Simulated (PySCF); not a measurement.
**FCI/STO-3G run of SiH2O (SMILES O=[SiH2])**

What is the vertical ionisation energy of SiH2O at FCI/STO-3G? The job is set up through a Python script.

The results are computed with PySCF 2.14.0.

18 further runs of the same task are left out: 8 that didn't finish, 10 set aside as unsound or not needed.

## Step 1: The system as given

The species is SiH2O (4 atoms), meant as a singlet with charge 0. SMILES: `O=[SiH2]`. The coordinates come from a PBE0-D4/def2-TZVP relaxation.

Bond lengths: O1–Si2 1.516 Å, Si2–H3 1.485 Å, Si2–H4 1.486 Å. Angles: O1–Si2–H3 124.0°, O1–Si2–H4 124.0°, H3–Si2–H4 111.9°.

## Step 2: The energy at FCI/STO-3G

input.py reads:

```python
# O=[SiH2]
from pyscf import gto, mcscf
from pyscf import fci

mol = gto.M(
    atom='''
O     -0.535170     0.781402     2.776953
Si    -0.012661     0.018519     0.065951
H      0.831291    -2.543571    -0.710915
H     -0.283459     1.743650    -2.132178
''',
    charge=0,
    basis='sto-3g',
    max_memory=1860,
    unit='bohr',
    verbose=3,
    spin=0,
)

mf = mol.RHF()
mf.conv_tol = 1e-10
mf.kernel()
if not mf.converged:
    mf = mf.newton().run(mf.mo_coeff, mf.mo_occ)

cas = mcscf.CASCI(mf, mf.mo_coeff.shape[-1] - 6, (mol.nelec[0] - 6, mol.nelec[1] - 6))  # full CI above the frozen core
cas.fcisolver = fci.direct_spin0.FCI(mol)  # even spin states alone
cas.kernel()
print('<S^2> = %.4f' % cas.fcisolver.spin_square(cas.ci, cas.ncas, cas.nelecas)[0])
energy = cas.e_tot
print('E(%s) = %.9f' % ('FCI', energy))
```

Launch:

```console
$ OMP_NUM_THREADS=1 python input.py
```

Log:

```text
converged SCF energy = -360.506586818112
CASCI E = -360.653648951899  E(CI) = -34.0511909496959  S^2 = 0.0000000
<S^2> = 0.0000
E(FCI) = -360.653648952
```

Run time: 0.86 s. Hardware: 1 thread of Arm Neoverse V2, shared host; peak memory 0.12 GiB.

## Step 3: The doublet cation

job.py reads:

```python
from pyscf import gto, scf, mcscf

molecule = gto.Mole()
molecule.atom = [
    ('O', (-0.283200, 0.413500, 1.469500)),
    ('Si', (-0.006700, 0.009800, 0.034900)),
    ('H', (0.439900, -1.346000, -0.376200)),
    ('H', (-0.150000, 0.922700, -1.128300)),
]
molecule.verbose = 4
molecule.spin = 1
molecule.basis = 'sto-3g'
molecule.max_memory = 1860
molecule.charge = 1
molecule.build()

mf = scf.ROHF(molecule)
mf.conv_tol = 1e-10
mf.kernel()
if not mf.converged:
    mf = mf.newton().run(mf.mo_coeff, mf.mo_occ)

cas = mcscf.CASCI(mf, mf.mo_coeff.shape[-1] - 6, (molecule.nelec[0] - 6, molecule.nelec[1] - 6))  # full CI above the frozen core
cas.fix_spin_(ss=0.75)
cas.kernel()
e_final = cas.e_tot
print(f'total energy: {e_final:.8f} hartree')
```

Launch:

```console
$ OMP_NUM_THREADS=1 python job.py
```

Log:

```text
PySCF version 2.14.0

[INPUT] num. atoms = 4
[INPUT] num. electrons = 23
[INPUT] charge = 1
[INPUT] spin (= nelec alpha-beta = 2S) = 1
[INPUT] symmetry False subgroup None
[INPUT] Mole.unit = angstrom
[INPUT] Symbol           X                Y                Z      unit          X                Y                Z       unit  Magmom
[INPUT]  1 O     -0.283200000000   0.413500000000   1.469500000000 AA   -0.535170438477   0.781401752508   2.776952540048 Bohr   0.0
[INPUT]  2 Si    -0.006700000000   0.009800000000   0.034900000000 AA   -0.012661165035   0.018519316021   0.065951441747 Bohr   0.0
[INPUT]  3 H      0.439900000000  -1.346000000000  -0.376200000000 AA    0.831290522196  -2.543571363665  -0.710914968061 Bohr   0.0
[INPUT]  4 H     -0.150000000000   0.922700000000  -1.128300000000 AA   -0.283458918685   1.743650295136  -2.132177986347 Bohr   0.0

nuclear repulsion = 52.4847900192363
number of shells = 10
number of NR pGTOs = 48
number of NR cGTOs = 16
basis = sto-3g
ecp = {}

******** <class 'pyscf.scf.rohf.ROHF'> ********
method = ROHF
initial guess = minao
damping factor = 0
level_shift factor = 0
DIIS = <class 'pyscf.scf.diis.CDIIS'>
diis_start_cycle = 1
diis_space = 8
diis_damp = 0
SCF conv_tol = 1e-10
SCF conv_tol_grad = None
SCF max_cycles = 50
direct_scf = True
direct_scf_tol = 1e-13
num. doubly occ = 11  num. singly occ = 1
Set gradient conv threshold to 1e-05
init E= -360.210618406788
  HOMO = -0.330417651347787  LUMO = 0.0960397117325151  gap/eV = 11.60450
cycle= 1 E= -359.996248869598  delta_E= 0.214  |g|= 0.635  |ddm|=  1.7
  HOMO = -0.277685673154338  LUMO = -0.0476124763202367  gap/eV = 6.26061
cycle= 2 E= -359.905681939659  delta_E= 0.0906  |g|= 1.05  |ddm|= 1.52
  HOMO = -0.480271863766163  LUMO = -0.0986139241011243  gap/eV = 10.38544
cycle= 3 E= -360.289841908293  delta_E= -0.384  |g|= 0.208  |ddm|= 0.829
  HOMO = -0.417611090652193  LUMO = -0.0911626464594716  gap/eV = 8.88311
cycle= 4 E= -360.329852985052  delta_E= -0.04  |g|= 0.0543  |ddm|= 0.48
  HOMO = -0.446461173228501  LUMO = -0.0965104794805056  gap/eV = 9.52264
cycle= 5 E= -360.331833322514  delta_E= -0.00198  |g|= 0.0274  |ddm|= 0.138
  HOMO = -0.444166246938432  LUMO = -0.0970209259900238  gap/eV = 9.44631
cycle= 6 E= -360.33288338976  delta_E= -0.00105  |g|= 0.00875  |ddm|= 0.0826
  HOMO = -0.440856608779616  LUMO = -0.097194796556302  gap/eV = 9.35151
cycle= 7 E= -360.332976211749  delta_E= -9.28e-05  |g|= 0.00148  |ddm|= 0.0169
  HOMO = -0.442379061880111  LUMO = -0.0971774799833535  gap/eV = 9.39341
cycle= 8 E= -360.332979051131  delta_E= -2.84e-06  |g|= 0.000295  |ddm|= 0.00431
  HOMO = -0.442187041291249  LUMO = -0.0972448422561006  gap/eV = 9.38636
cycle= 9 E= -360.332979064898  delta_E= -1.38e-08  |g|= 0.000231  |ddm|= 0.000755
  HOMO = -0.442196473867726  LUMO = -0.0972541429338597  gap/eV = 9.38636
cycle= 10 E= -360.332979135302  delta_E= -7.04e-08  |g|= 2.51e-06  |ddm|= 0.000517
  HOMO = -0.442201224859504  LUMO = -0.0972543840566687  gap/eV = 9.38648
cycle= 11 E= -360.332979135307  delta_E= -4.77e-12  |g|= 6.76e-07  |ddm|= 5.78e-06
  HOMO = -0.442200199786993  LUMO = -0.0972544092897047  gap/eV = 9.38645
Extra cycle  E= -360.332979135307  delta_E= -2.84e-13  |g|= 1.44e-07  |ddm|= 1.3e-06
converged SCF energy = -360.332979135307

******** <class 'pyscf.mcscf.casci.CASCI'> ********
CAS (6e+5e, 10o), ncore = 6, nvir = 0
natorb = False
canonicalization = True
sorting_mo_energy = False
******** <class 'pyscf.fci.addons.SpinPenaltyFCISolver'> ********
max. cycles = 200
conv_tol = 1e-08
davidson only = True
linear dependence = 1e-12
level shift = 0.001
max iter space = 12
nroots = 1
pspace_size = 400
spin = None
Density matrix diagonal elements [1.99265491 1.97539918 1.96608627 1.932669   1.92163948 1.02712259
 0.08160605 0.05098728 0.02985379 0.02198146]
CASCI converged
CASCI E = -360.431462482952  E(CI) = -33.8263271091044  S^2 = 0.7500000
total energy: -360.43146248 hartree
```

It took 1.2 s on 1 thread of Arm Neoverse V2, shared host; peak memory 0.13 GiB.

## Step 4: What came out

Level: FCI/STO-3G, 6 core orbitals frozen.

| quantity | value |
| --- | --- |
| singlet SiH2O: total energy | -360.65365 Eh |
| singlet SiH2O: dipole moment (Hartree–Fock density) | 2.23 D |
| singlet SiH2O: HOMO energy (Hartree–Fock orbitals) | -7.97 eV |
| singlet SiH2O: LUMO energy (Hartree–Fock orbitals) | 7.30 eV |
| singlet SiH2O: HOMO–LUMO gap (Hartree–Fock orbitals) | 15.28 eV |
| singlet SiH2O: correlation energy (6 core orbitals frozen) | -147.1 mEh |
| doublet cation: total energy | -360.43146 Eh |
| doublet cation: correlation energy (6 core orbitals frozen) | -98.5 mEh |
| vertical ionisation energy (to the doublet cation) | 6.046 eV |

The vertical ionisation energy comes to 6.05 eV (583 kJ/mol). In a minimal basis such a difference can be off by several eV, whatever the method. Mulliken charges (singlet SiH2O) of the mean-field density run from -0.46 on O1 to +0.76 on Si2; they depend strongly on the basis.
